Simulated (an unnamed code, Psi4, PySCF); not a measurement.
C2H5O2 (SMILES CC(=O)[OH2+]), charge +1, singlet, at the geometry of the source list. Base run: HF/6-31G* (PySCF).

Geometry (Å):
```xyz
9

C     -0.0794     0.6105    -0.0692
O      0.0870     1.8160    -0.0692
O     -1.3159     0.0409    -0.0692
H     -1.9471     0.7895    -0.0692
C      0.9943    -0.4368    -0.0692
H      1.9688     0.0478    -0.0692
H      0.8892    -1.0724     0.8126
H      0.8892    -1.0724    -0.9509
H     -1.4861    -0.7230     0.5534
```
Charge +1, spin multiplicity 1.
All else is at PySCF's defaults.

The same geometry, method and basis name were run in the unnamed code and Psi4 and PySCF, at each program's defaults and at the settings that a row names. The base is PySCF at its defaults. Differences at the defaults can come from grids, fitting, cores and function types together.

```
code and settings                                                           ΔE vs base (µEh)  basis functions      E (Eh)  SCF cycles
--------------------------------------------------------------------------  ----------------  ---------------  ----------  ----------
PySCF, defaults (exact integrals, spherical functions)                                   0.0               66  -228.04741          11
Psi4, defaults (density fitting with its default set, Cartesian functions)             -1872               70  -228.04928          10
unnamed code, defaults (factorised integrals, Cartesian functions)                           -2187               70  -228.04960           -
PySCF, density fitting with def2-universal-jkfit                                         135               66  -228.04727          11
Psi4, exact integrals, spherical functions                                               0.0               66  -228.04741          13
unnamed code, high accuracy, Cartesian functions as the basis file defines them              -2191               70  -228.04960           -
```
